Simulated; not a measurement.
`C=C=CCF` + H₂ → `C=C=CC` + H–F at 500 K and 1 bar (hydrogenolysis of a C–F bond).

Computed with an electronic-structure code on PBE0-D4/def2-TZVP structures; ΔE is electronic, products minus reactants. CCSD(T)/CBS adds triple-zeta CCSD(T) − MP2 to the extrapolated MP2 energy (def2 sets, frozen cores). This one scheme is used for every species. Each species was taken in one conformer, which may not be the lowest.

```csv
species,CCSD(T)/CBS energy (Eh),H − E (kJ/mol),S (J/(mol·K))
`C=C=CCF`,-254.93631,241.2,364.1
H₂,-1.17544,41.0,145.5
`C=C=CC`,-155.75749,255.9,339.0
H–F,-100.39570,39.4,188.7
```

H − E and S are ideal-gas, rigid-rotor, harmonic terms from PBE0-D4/def2-TZVP, for one conformer and one mirror image of each species. For small species the MP2-based limit differs from directly extrapolated CCSD(T) by up to some mEh (0.8 for H₂); such offsets cancel only in part. 1 Eh = 2625.50 kJ/mol, R = 8.31446 J/(mol·K).

Problem. By hand: ΔE, ΔH, ΔS and ΔG.

Solution. ΔE = (-155.75749) + (-100.39570) − (-254.93631) − (-1.17544) = -0.04144 Eh = -108.8 kJ/mol. Δ(H − E) = 255.9 + 39.4 − 241.2 − 41.0 = 13.1, so ΔH = -95.7 kJ/mol. ΔS = 339.0 + 188.7 − 364.1 − 145.5 = 18.1 J/(mol·K). ΔG = -95.7 − 500 × (18.1)/1000 = -104.8 kJ/mol.

Problem. By hand: the equilibrium constant, and the temperature at which ΔG would vanish if ΔH and ΔS stayed fixed.

Solution. log₁₀ K = −ΔG/(RT ln 10) = 10.9. ΔH and −TΔS have one sign here, so there is no such temperature.

ΔH outweighs TΔS. A doubt of 5 kJ/mol in ΔE shifts log₁₀ K by 0.5 here. Other conformers and mirror images would add mixing entropy, several J/(mol·K) or more a flexible species. These are equilibria of isolated gas molecules and say nothing of rates. Largest T1 diagnostic: 0.012 (customary marks: 0.02 for closed shells, 0.045 for open ones).

Wall times of runs on species here (2 to 10 atoms): PBE0-D4/def2-TZVP relaxation (4 runs), 0.15 to 32 s each; PBE0-D4/def2-TZVP vibrational analysis (4 runs), 0.15 s to 1.7 min each. They ran on 2 to 4 threads of Intel Xeon Platinum 8488C (where recorded). Some hosts were shared with other jobs. The program was a development build.
